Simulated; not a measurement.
**Reading a saddle point**

A first-order saddle point of BH$_{2}$SF, closed shell, PBE0-D4/def2-TZVP, with one imaginary mode of 527i cm⁻¹:

```xyz
5
angstrom
B -0.1281 0.4360 0.3429
F 0.8846 -0.8469 0.0077
S -1.2334 0.3592 -0.9127
H 0.2002 -0.8915 -0.7665
H 0.2767 0.9431 1.3284
```

Basis: def2-TZVPP and def2-QZVPP; cores frozen in the correlated methods. Extrapolation: Hartree–Fock as exp(−7.88 √X), correlation as X^−2.97.

Q: Which contacts change along the imaginary mode, and what lies on either side? (Judge from chemistry; the calculation decides.)

A: The calculation gives: The step is BH₂SF ([F][BH][SH]) → BHS ([BH][S]) + HF, with the molecules in contact on both sides. Shortening one way: F2–H4; lengthening the same way: B1–F2, S3–H4.
| pair | one side (Å) | saddle (Å) | other side (Å) |
| --- | --- | --- | --- |
| F2–H4 | 2.64 | 1.03 | 0.93 |
| B1–F2 | 1.32 | 1.67 | 3.16 |
| S3–H4 | 1.35 | 1.91 | 2.40 |

Q: Which side is lower, and how far does the saddle lie above each? (Judge from chemistry; the value comes from the calculation.)

A: By the calculation: The side with B1–F2, S3–H4 short is lower by 1.686 eV; the saddle lies 2.312 eV above it and 0.626 eV above the other (CCSD(T) at an estimated basis limit (MP2 extrapolated from triple and quadruple zeta, plus CCSD(T) − MP2 in triple zeta); electronic energies).

No T1 diagnostic of these runs exceeds 0.017.

Labels in which every atom is bracketed show which atoms are joined, not bond orders.

For scale, one of the runs: CCSD(T)/def2-TZVPP, 132 basis functions, launched by `dft run in.yaml --threads 2 --pin off --events-out ev --progress --plain --max-ram 4352MiB`. Time: 10 s of wall clock on 2 CPU threads of an Arm Neoverse V1; the host was shared. Peak host memory: 0.66 GiB.
